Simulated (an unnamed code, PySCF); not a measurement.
Molecule: CH$_{3}$BCl, net charge 0, doublet state. It need not be the lowest isomer of its formula. 
Coordinates optimised at B3LYP-D3(BJ)/def2-TZVP (unnamed code):
```xyz
6

B     -0.1480     0.6915    -0.3146
Cl     0.9930    -0.5518     0.0892
C     -1.6637     0.6681    -0.0080
H     -2.1131     1.6610     0.0146
H     -1.9002     0.1353     0.9185
H     -2.1461     0.1190    -0.8280
```
Charge 0, spin multiplicity 2.


Wanted: enthalpy of formation at 298 K (from the atomisation energy, B3LYP-D3(BJ)/def2-TZVP harmonic zero-point and thermal terms from the unnamed code, and the atoms' enthalpies of formation in the G2/97 table, which holds older values for B and Si; no spin-orbit terms, and no core term in the frozen-core levels), in eV. Correlated levels leave the core frozen unless marked. Open shells are spin-unrestricted. Spin-orbit coupling is left out. Non-relativistic. The coupled-cluster limit lacks core correlation, which all-electron functionals hold. CBS marks a two-point X^-3 extrapolation of the correlation energy; Hartree-Fock from the larger set. The bracket is a focal-point correction in the basis named.

| level | program | enthalpy of formation at 298 K (eV) |
|---|---|---|
| HF-D4/def2-TZVPD | PySCF + dftd4 | 5.06 |
| BLYP-D4/def2-TZVPD | unnamed code + dftd4 | 0.68 |
| TPSS-D3(BJ)/def2-TZVPD | PySCF + dftd3 | 0.29 |
| PBE0/STO-3G | unnamed code | -4.33 |
| PBE0-D3(BJ)/def2-TZVPD | unnamed code + dftd3 | 0.26 |
| BHLYP-D3(BJ)/def2-TZVPD | unnamed code + dftd3 | 1.01 |
| CAM-B3LYP/def2-TZVPD | unnamed code | 0.60 |
| LC-wPBE-D4/def2-TZVPD | unnamed code + dftd4 | 0.43 |
| CCSD(T)/STO-3G | unnamed code | -0.46 |
| RI-MP2/CBS(cc-pV(T+d)Z,cc-pV(Q+d)Z)+[CCSD(T)-MP2]/cc-pV(T+d)Z | unnamed code | 0.74 |
